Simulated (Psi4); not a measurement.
# SiNH4O (SMILES N[SiH]O) in Psi4

Aim: the energy in a field of SiNH4O.

The results are computed with Psi4 1.11.

## Step 1: The structure to begin with

SiNH4O has 7 atoms, charge 0, and is taken as a doublet. As SMILES, `N[SiH]O`. The coordinates come from a PBE0-D4/def2-TZVP relaxation. This is one conformer, not always the lowest.

Bond lengths: N1–Si2 1.723 Å, Si2–O3 1.649 Å, N1–H4 1.008 Å, N1–H5 1.009 Å, Si2–H6 1.500 Å, O3–H7 0.961 Å. Angles: N1–Si2–O3 109.4°, N1–Si2–H6 104.3°, O3–Si2–H6 112.7°, Si2–N1–H4 120.5°, Si2–N1–H5 118.7°, Si2–O3–H7 115.8°, H4–N1–H5 110.8°.

## Step 2: The input as written

File calc.inp:

```
memory 1600 mb

molecule molecule1 {
  0 2
  N
  Si 1 r2
  O 2 r3 1 a3
  H 1 r4 2 a4 3 d4
  H 1 r5 4 a5 2 d5
  H 2 r6 3 a6 1 d6
  H 3 r7 2 a7 6 d7

  r2 = 1.722728
  r3 = 1.649459
  a3 = 109.41018
  r4 = 1.008413
  a4 = 120.53013
  d4 = -64.39333
  r5 = 1.008827
  a5 = 110.77865
  d5 = 145.09283
  r6 = 1.500098
  a6 = 112.71261
  d6 = 115.50188
  r7 = 0.961323
  a7 = 115.83471
  d7 = 79.12854
  units angstrom
  symmetry c1
  no_reorient
  no_com
}

set reference rohf
set scf_type df
set mp_type df
set perturb_h true
set perturb_with dipole
set perturb_dipole [0.0, 0.002, 0.0]
set df_basis_mp2 cc-pvtz-ri
set orbital_optimizer_package ooo
set print 2

energy("mp2.5/def2-SVP")
print_variables()
```

The run is started by

```sh
psi4 calc.inp calc.out -n 1
```

calc.out:

```text
Psi4 1.11 release

psi4.driver.p4util.exceptions.MissingMethodError: Method=mp2.5 is not available for any derivative level under conditions MP_TYPE=DF, REFERENCE=ROHF, FREEZE_CORE=FALSE, QC_MODULE=(auto). See Or did you mean? mp2 omp2.5 mp5 mp15 mp20 mp21 mp22 mp23 mp24 mp25 mp26 mp27 mp28 mp29 mp35 mp45 mp55 mp65 mp75 mp85 mp95 mp2-d mp2d

Printing out the relevant lines from the Psithon --> Python processed input file:
    core.set_global_option("PERTURB_WITH", "dipole")
    core.set_global_option("PERTURB_DIPOLE", [0.0, 0.002, 0.0])
    core.set_global_option("DF_BASIS_MP2", "cc-pvtz-ri")
    core.set_global_option("ORBITAL_OPTIMIZER_PACKAGE", "ooo")
    core.set_global_option("PRINT", 2)
--> energy("mp2.5/def2-SVP")
    print_variables()

!----------------------------------------------------------------------------------!
!                                                                                  !
!  Method=mp2.5 is not available for any derivative level under conditions         !
!     MP_TYPE=DF, REFERENCE=ROHF, FREEZE_CORE=FALSE, QC_MODULE=(auto). See         !
! Or did you !
!     mean? mp2 omp2.5 mp5 mp15 mp20 mp21 mp22 mp23 mp24 mp25 mp26 mp27 mp28 mp29  !
!     mp35 mp45 mp55 mp65 mp75 mp85 mp95 mp2-d mp2d                                !
!                                                                                  !
!----------------------------------------------------------------------------------!

    Psi4 run time: 0:00:00.11
```

It took 0.93 s on 1 thread of Intel Xeon 6975P-C (Granite Rapids), shared host; peak memory 0.13 GiB.

## Step 3: Reading the log

The input was rejected.

The log says `Method=mp2.5 is not available for any derivative level under conditions`. The program turns down these settings as typed.
